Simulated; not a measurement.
**1T (CdI2-type) SnSe₂**

All values below come from PBE0-D3(BJ) (PAW).

Cell: relaxed with PBE-D3(BJ): a = b = 3.8397 Å, c = 6.0075 Å, α = β = 90.00°, γ = 120.00°.

For 1T (CdI2-type) SnSe₂, the interlayer binding energy comes out as 25.2 meV/Å².

Spin–orbit coupling is not included.

The computed numbers hold no vibrational or temperature effects.

The result took very roughly 27 core-minutes.

The program is a first-principles code.
